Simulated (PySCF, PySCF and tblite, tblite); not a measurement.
# C5H11N: a path driven as rotation about a bond, and NMR exchange, part 2 of 2

PySCF and tblite. Atoms count from 0. The steps go on from the part before.

## 8. Shieldings: PBE0/pcSseg-1 in acetone

The job: settings as JSON, then the geometry in Å.

```
{"job": {"kind": "nmr", "xc": "PBE0", "basis": "pcSseg-1", "solvent": "acetone", "pop": false}, "charge": 0, "multiplicity": 1}
C      1.321412    -0.406565     1.675523
C      0.726089    -0.069605     0.543284
C      1.438021     0.552583    -0.618134
N     -0.676754    -0.260482     0.291942
C     -1.060405    -1.656561     0.276323
C     -1.517426     0.529054     1.167361
H      0.783658    -0.853119     2.495296
H      2.374467    -0.249311     1.829994
H      1.322168    -0.078383    -1.497676
H      0.987996     1.516870    -0.848014
H      2.494934     0.688365    -0.407852
H     -0.395882    -2.198942    -0.394502
H     -1.021897    -2.132999     1.267854
H     -2.080015    -1.733532    -0.102904
H     -1.182876     1.564959     1.140043
H     -2.543368     0.482516     0.800461
H     -1.506741     0.185242     2.212960
```

Output:

```text
coarse grid: 13312 points
cycle   1  E = -251.4505909453  dE =  5.497e-01  |g| = 3.938e-01  |ddm| = 3.476e+00
cycle   2  E = -251.4546145951  dE = -4.024e-03  |g| = 3.847e-01  |ddm| = 6.863e-01
cycle   3  E = -251.4917550543  dE = -3.714e-02  |g| = 4.442e-02  |ddm| = 3.229e-01
cycle   4  E = -251.4920172842  dE = -2.622e-04  |g| = 2.834e-02  |ddm| = 5.194e-02
cycle   5  E = -251.4922115779  dE = -1.943e-04  |g| = 4.551e-03  |ddm| = 2.534e-02
cycle   6  E = -251.4922155307  dE = -3.953e-06  |g| = 2.208e-03  |ddm| = 5.701e-03
final grid: 126128 points
cycle   7  E = -251.5271218214  dE = -3.827e-05  |g| = 9.099e-03  |ddm| = 3.109e-02
cycle   8  E = -251.5271139273  dE =  7.894e-06  |g| = 1.083e-02  |ddm| = 1.901e-02
cycle   9  E = -251.5271427800  dE = -2.885e-05  |g| = 1.570e-03  |ddm| = 1.059e-02
cycle  10  E = -251.5271433356  dE = -5.556e-07  |g| = 1.734e-04  |ddm| = 1.180e-03
cycle  11  E = -251.5271433408  dE = -5.199e-09  |g| = 9.725e-05  |ddm| = 2.021e-04
cycle  12  E = -251.5271433428  dE = -2.050e-09  |g| = 1.794e-05  |ddm| = 8.364e-05
cycle  13  E = -251.5271433429  dE = -6.986e-11  |g| = 3.088e-06  |ddm| = 1.825e-05
converged SCF energy = -251.5271433429

GIAO shielding tensors (ppm)
atom      isotropic    diamagn.    paramagn.     s11        s22        s33       span
  0 C       74.819     253.747    -178.927    -47.254    100.601    171.110    218.364
  1 C       12.311     257.904    -245.593   -114.951     29.248    122.635    237.586
  2 C      159.964     245.890     -85.925    137.010    155.583    187.300     50.290
  3 N      221.624     325.625    -104.001    167.234    240.920    256.718     89.484
  4 C      140.544     247.153    -106.609    111.190    127.364    183.078     71.888
  5 C      140.544     247.148    -106.605    111.190    127.358    183.082     71.892
  6 H       26.423      32.080      -5.657     22.538     24.735     31.995      9.457
  7 H       26.259      30.991      -4.732     23.494     25.325     29.957      6.462
  8 H       29.711      30.178      -0.467     26.003     28.503     34.627      8.624
  9 H       29.711      30.178      -0.467     26.002     28.504     34.627      8.624
 10 H       29.913      30.153      -0.240     25.799     28.416     35.525      9.726
 11 H       29.163      31.004      -1.842     24.798     27.270     35.420     10.621
 12 H       29.341      30.746      -1.404     25.431     27.953     34.639      9.208
 13 H       29.202      30.556      -1.354     24.979     26.754     35.875     10.896
 14 H       29.162      31.003      -1.841     24.798     27.269     35.419     10.621
 15 H       29.203      30.557      -1.354     24.979     26.755     35.876     10.897
 16 H       29.341      30.745      -1.404     25.431     27.953     34.639      9.207
```

Wall time 26 s (1 thread of Arm Neoverse N1, shared host); peak memory 0.85 GiB.

This run: HOMO -6.22 eV, LUMO 0.52 eV; dipole 0.53 D.

## 9. Single-point energy, saddle of leg 1: PBE0/pcSseg-1 in acetone

The job: settings as JSON, then the geometry in Å.

```
{"job": {"kind": "sp", "xc": "PBE0", "basis": "pcSseg-1", "solvent": "acetone", "pop": false}, "charge": 0, "multiplicity": 1}
C      1.260441    -0.397687     1.622487
C      0.706184    -0.045704     0.474433
C      1.484481     0.576777    -0.653545
N     -0.697021    -0.269679     0.303995
C     -1.461387     0.950742     0.158405
C     -1.004756    -1.232816    -0.731643
H      0.671334    -0.840116     2.405783
H      2.309707    -0.257238     1.816276
H      1.419806    -0.041546    -1.548233
H      1.084802     1.561139    -0.894922
H      2.529680     0.683289    -0.378877
H     -1.167374     1.648067     0.941244
H     -1.331826     1.437862    -0.821151
H     -2.518779     0.713261     0.281475
H     -0.380610    -2.114041    -0.592265
H     -2.050454    -1.526206    -0.631332
H     -0.854229    -0.846103    -1.752132
```

Output:

```text
coarse grid: 13312 points
cycle   1  E = -251.4517605096  dE =  5.534e-01  |g| = 3.961e-01  |ddm| = 3.480e+00
cycle   2  E = -251.4560278612  dE = -4.267e-03  |g| = 3.852e-01  |ddm| = 7.055e-01
cycle   3  E = -251.4931626993  dE = -3.713e-02  |g| = 4.734e-02  |ddm| = 3.291e-01
cycle   4  E = -251.4934937933  dE = -3.311e-04  |g| = 2.838e-02  |ddm| = 5.332e-02
cycle   5  E = -251.4936864878  dE = -1.927e-04  |g| = 5.049e-03  |ddm| = 2.670e-02
cycle   6  E = -251.4936914592  dE = -4.971e-06  |g| = 2.176e-03  |ddm| = 6.505e-03
final grid: 126128 points
cycle   7  E = -251.5284413292  dE = -3.535e-05  |g| = 9.062e-03  |ddm| = 3.103e-02
cycle   8  E = -251.5284327569  dE =  8.572e-06  |g| = 1.090e-02  |ddm| = 1.965e-02
cycle   9  E = -251.5284619398  dE = -2.918e-05  |g| = 1.649e-03  |ddm| = 1.108e-02
cycle  10  E = -251.5284625631  dE = -6.233e-07  |g| = 1.555e-04  |ddm| = 1.239e-03
cycle  11  E = -251.5284625671  dE = -3.972e-09  |g| = 9.238e-05  |ddm| = 1.790e-04
cycle  12  E = -251.5284625689  dE = -1.847e-09  |g| = 1.585e-05  |ddm| = 8.482e-05
cycle  13  E = -251.5284625690  dE = -5.247e-11  |g| = 3.696e-06  |ddm| = 1.851e-05
converged SCF energy = -251.5284625690
```

Run time: 15 s. Hardware: 1 thread of Arm Neoverse N1, shared host; peak memory 0.63 GiB.

Key values: HOMO -6.18 eV, LUMO 0.56 eV; dipole 1.49 D.

## 10. The path in numbers

The job: settings as JSON, then the geometry in Å.

```
{"job": {"smiles": "C=C(C)N(C)C", "charge": 0, "mult": 1, "motion": "rotation", "what": "enamine", "atoms": [1, 3], "drives": [{"terms": [["t", [0, 1, 3, 4], 0.25], ["t", [0, 1, 3, 5], 0.25], ["t", [2, 1, 3, 4], 0.25], ["t", [2, 1, 3, 5], 0.25]], "by": 180, "n": 12}], "flip": [1, 3], "study": "path", "level": {"kind": "nmr", "xc": "PBE0", "basis": "pcSseg-1", "solvent": "acetone"}, "fields": [90, 400, 700], "first": 1, "seed": 950, "kind": "path"}, "charge": 0, "multiplicity": 1}
C      1.089509     0.876640     1.323865
C      0.727792     0.097724     0.302950
C      1.777625    -0.496833    -0.596539
N     -0.583016    -0.289266     0.040835
C     -1.618987     0.234581     0.897948
C     -1.003623    -0.449859    -1.332880
H      0.396376     1.350630     1.992334
H      2.129597     1.057790     1.525260
H      1.614489    -1.565475    -0.724922
H      1.770354    -0.021933    -1.577406
H      2.760383    -0.347507    -0.158966
H     -1.360446     0.037757     1.937038
H     -1.775753     1.314259     0.769534
H     -2.553056    -0.279811     0.673400
H     -0.283569    -1.043075    -1.889112
H     -1.958057    -0.977550    -1.347877
H     -1.136614     0.513958    -1.845373
```

Output:

```text
stationary points (kcal/mol above the start)
  n  kind          group   xTB      DFT    lowest mode
  0  minimum      C1       0.00     0.00      61.5
  1  saddle       Cs       5.01     6.93     -74.4
  2  saddle       Cs       4.98     7.81     -80.5
  3  minimum      C1       0.00     0.00      62.1

GFN2-xTB energies: T/K, barrier G, reaction G (kcal/mol), k forward, k back (1/s)
 150.00     4.41     0.00   2.05e+06   2.08e+06
 200.00     4.47     0.01   9.62e+07   9.75e+07
 250.00     4.54     0.01      1e+09   1.02e+09
 298.15     4.61     0.01   4.66e+09   4.71e+09
 350.00     4.70     0.01   1.54e+10   1.56e+10
 400.00     4.78     0.01   3.66e+10    3.7e+10
 500.00     4.98     0.01   1.26e+11   1.27e+11

PBE0/pcSseg-1 + D3(BJ), IEF-PCM acetone energies: T/K, barrier G, reaction G (kcal/mol), k forward, k back (1/s)
 150.00     6.42     0.00   1.48e+03    1.5e+03
 200.00     6.49     0.00    3.8e+05   3.84e+05
 250.00     6.57     0.01   1.12e+07   1.13e+07
 298.15     6.66     0.01   1.03e+08   1.04e+08
 350.00     6.77     0.01    5.8e+08   5.86e+08
 400.00     6.87     0.01   2.04e+09   2.06e+09
 500.00     7.10     0.01   1.22e+10   1.23e+10
```

Barriers by level (kcal/mol; entropies in cal/(mol K)). Zero-point and thermal terms come from xTB in every row. ΔG‡ leaves symmetry out; the rate counts one path and all 2 saddles; effective ΔG‡, where given, is the barrier that would give that rate by Eyring's equation alone:

```tsv
level	ΔE‡	with zero-point	ΔH‡	ΔS‡	ΔG‡ (298 K)	ΔE of reaction	k at 298 K (1/s)	effective ΔG‡
GFN2-xTB	4.98	4.26	3.90	-2.4	4.61	0.00	4.7e+09	4.26
PBE0/pcSseg-1 + D3(BJ), IEF-PCM acetone	6.93	6.27	5.87	-2.7	6.66	0.00	1e+08	6.52
```

Sites that the driver pairs across this motion, and where their lines would merge (no couplings; faster rotations or exchange between molecules can average them sooner):

```tsv
nucleus	sites: shielding (ppm)	proton frequency (MHz)	spread (Hz)	coalescence (K)	lines at 298 K
$^{1}$H	H11, H12, H13: 29.01; H14, H15, H16: 28.92	90	8	125	1
$^{1}$H	H11, H12, H13: 29.01; H14, H15, H16: 28.92	400	37	132	1
$^{1}$H	H11, H12, H13: 29.01; H14, H15, H16: 28.92	700	65	136	1
$^{13}$C	C4: 145.7; C5: 146.0	90	7	124	1
$^{13}$C	C4: 145.7; C5: 146.0	400	32	132	1
$^{13}$C	C4: 145.7; C5: 146.0	700	56	135	1
```

## 11. Nudged elastic band, band settings drawn wide

The job: settings as JSON, then the geometry in Å.

```
{"job": {"images": 5, "spring": 3.0, "start": "idpp", "climb": false, "fmax": 0.1, "method": "GFN2-xTB", "steps": 200, "xc": "GFN2-xTB", "basis": "xTB", "kind": "neb"}, "charge": 0, "multiplicity": 1}
C      1.089509     0.876640     1.323865
C      0.727792     0.097724     0.302950
C      1.777625    -0.496833    -0.596539
N     -0.583016    -0.289266     0.040835
C     -1.618987     0.234581     0.897948
C     -1.003623    -0.449859    -1.332880
H      0.396376     1.350630     1.992334
H      2.129597     1.057790     1.525260
H      1.614489    -1.565475    -0.724922
H      1.770354    -0.021933    -1.577406
H      2.760383    -0.347507    -0.158966
H     -1.360446     0.037757     1.937038
H     -1.775753     1.314259     0.769534
H     -2.553056    -0.279811     0.673400
H     -0.283569    -1.043075    -1.889112
H     -1.958057    -0.977550    -1.347877
H     -1.136614     0.513958    -1.845373
```

Output:

```text
image   E - E0 / eV
  0       0.0000
  1       0.1231
  2       0.2292
  3       0.1246
  4       0.0000
```

The highest point is number 2, 5.3 kcal/mol above the first.

## 12. Results

The summary covers parts 1 to 2.

```
                                         quantity                              value
barrier (PBE0/pcSseg-1 + D3(BJ), IEF-PCM acetone)   ΔE‡ 6.9, ΔG‡(298 K) 6.7 kcal/mol
                               barrier (GFN2-xTB)                   ΔE‡ 5.0 kcal/mol
                                    rate at 298 K                          1e+08 s⁻¹
                                  end of the path  the start, renumbered or mirrored
                       coalescence of $^{1}$H H11                   136 K at 700 MHz
```

What this shows: The barrier is 6.9 kcal/mol at the DFT level (xTB: 5.0); with thermal terms and the count of paths the DFT value gives a rate of 1e+08 s⁻¹ at 298 K. An error of 1.4 kcal/mol changes that rate tenfold. The $^{1}$H lines of H11 and its partners, 65 Hz apart at 700 MHz, merge at 136 K, so by this path alone the exchange at 298 K is fast for them; other paths were not followed.
